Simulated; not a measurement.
A nudged elastic band was laid between two geometries of CH2Cl2 + HO (7 atoms, charge 0, multiplicity 2).

Computed with an electronic-structure code, UKS PBE0-D4/def2-SVP.

```json
{
 "movable images": "5",
 "climbing image": "yes",
 "spring": "5.0 eV/Å²",
 "optimiser": "quadratic models (default)",
 "start path": "through a guess of the saddle point",
 "force threshold": "0.05 eV/Å",
 "iteration limit": "60",
 "end points": "relaxed"
}
```

Initial state:

```xyz
7
Properties=species:S:1:pos:R:3
H 0.298 0.275 -0.671
C 0.699 -0.501 -0.009
Cl 0.567 -2.068 -0.801
Cl -0.245 -0.403 1.501
O -1.511 1.770 -0.548
H 1.749 -0.322 0.246
H -1.556 1.249 0.282
```

Final state:

```xyz
7
Properties=species:S:1:pos:R:3
H -1.242 1.456 -1.070
C 0.569 -1.113 0.092
Cl 1.851 -2.226 0.108
Cl -0.508 -1.070 1.425
O -0.524 1.717 -0.483
H 0.677 -0.170 -0.452
H -0.822 1.406 0.380
```

Question: Which bonds break or form, and what moves?

Answer: Bonds broken: H1–C2. Bonds formed: H1–O5. CH2Cl2 + HO becomes CHCl2 + H2O.

Question: What energy profile does the band end with?

Answer: The run converged. The highest image is number 2 of 0 to 6, 0.153 eV above the first end and 1.037 eV above the last; the last end lies 0.885 eV below the first. A vibrational analysis at the climbing image gives one clearly imaginary mode, 213i cm⁻¹: a first-order saddle point.

```csv
image,path coordinate (Å),energy (eV),H1–C2 (Å),H1–O5 (Å)
0,0.00,0.000,1.10,2.35
1,0.50,0.064,1.09,2.02
2,1.00,0.153,1.15,1.49
3,1.85,-0.736,2.23,0.97
4,2.70,-0.791,2.64,0.96
5,3.55,-0.855,2.98,0.96
6,4.40,-0.885,3.35,0.96
```

Question: What is the geometry of the highest image?

Answer: 
```xyz
7
Properties=species:S:1:pos:R:3
H -0.101 0.305 -0.481
C 0.557 -0.467 0.059
Cl 0.537 -1.941 -0.886
Cl -0.065 -0.663 1.696
O -1.002 1.484 -0.661
H 1.579 -0.073 0.108
H -1.506 1.355 0.164
```

Question: What are the harmonic wavenumbers there?

Answer: 213i, 90, 105, 184, 289, 612, 745, 801, 881, 1127, 1242, 1380, 2103, 3177, 3765 cm⁻¹.

The run took 3.2 min on 2 threads of AMD EPYC 7B13 (Zen 3), with other jobs on the host, peak memory 0.26 GiB.
